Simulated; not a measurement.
# [Br···H···CN], doublet: transfer scan

Starting geometry:

```xyz
4

Br    0.0000    0.0000   -2.2337
H     0.0000    0.0000   -0.8131
N     0.0000    0.0000    2.1034
C     0.0000    0.0000    0.9433
```

From there atom H2 is moved from one fragment to the other while all else, the fragments' distance too, stays fixed; atoms are numbered as listed. Energies are in eV, counted from the starting geometry at the same level.

Basis cc-pVDZ. Only valence electrons are correlated (noble-gas cores and the filled d shells of p-block atoms frozen). Prefix R: restricted or restricted open-shell reference; prefix U: unrestricted. No spin–orbit coupling is included, and no scalar relativity.

Unrestricted rows (U) aren't spin-pure: their determinants' ⟨S²⟩ exceeds S(S+1) by up to 0.37, so they mix in states of higher spin, at the starting point too. Coupled cluster chose its determinant by a search with trial CCSD, here up to 0.23 eV above the lowest Hartree–Fock solution of its kind, and MP2 stands on that determinant too. For open shells CISD is restricted-active-space CI with the open shells as a complete middle space. A value is left out where its run failed or describes another state than the reference as far as symmetry and spin tell, or, spin-broken singlets apart, can't be checked. The reference follows the lowest state, whose symmetry changes from Σ⁺ or Δ to Π between 1.706 and 1.897.

Full CI isn't at hand for all of this; UCCSDT(Q) serves as the reference, and is uncertain by the last step of the cluster series or more. The frozen core follows each run's orbitals, which can shift R against U totals by a few meV for light atoms and by up to 0.1 eV past Ca.

```tsv
distance Br1-H2 (Å)	UCCSDT(Q)	error RMP2	error CISD	error UCCSD	error UCCSD(T)	error RCCSDT	error UCCSDT
1.421	0.000	0.000	0.000	0.000	0.000	0.000	0.000
1.516	-0.022	-0.020	0.042	0.009	-0.002	0.000	0.000
1.706	-0.187	-0.051	–	-0.016	-0.028	-0.004	-0.005
1.897	-0.897	-0.197	-0.307	-0.112	-0.078	-0.014	-0.017
2.087	-1.505	-0.217	-0.370	-0.135	-0.079	-0.015	-0.018
```

Errors are those of relative energies. In total energy the starting point itself misses UCCSDT(Q) by: RMP2 1.219, CISD 2.018, UCCSD 0.556, UCCSD(T) 0.134, RCCSDT 0.061, UCCSDT 0.063 eV.

Spread of the error over the points with a reference, to 2.087 Å (largest less smallest): RCCSDT 0.015, UCCSDT 0.019, UCCSD(T) 0.079, UCCSD 0.144, RMP2 0.217, CISD 0.411 (4 of 5 points) eV.

Run times: 84 timed runs behind this (inputs of 4 atoms; 3 unconverged or failed) lasted 2.6 to 44 s of wall time each (median 11 s), on 1 to 2 threads of AMD EPYC 7R13, plus one NVIDIA H100 GPU for 15 of the runs. Of these: CCSDT(Q)/cc-pVDZ (10 runs), 10 to 25 s each on one NVIDIA H100 GPU, with 2 threads; CCSD(T)/cc-pVDZ (10 runs), 10 to 44 s each on one thread. Launch command of the longest: `dft run in.yaml --threads 1 --pin off --events-out ev --progress --plain --max-ram 2816MiB --backend cpu`. The times give a sense of scale, and aren't a controlled comparison. The hosts and some GPUs were shared, and the program was a development build.
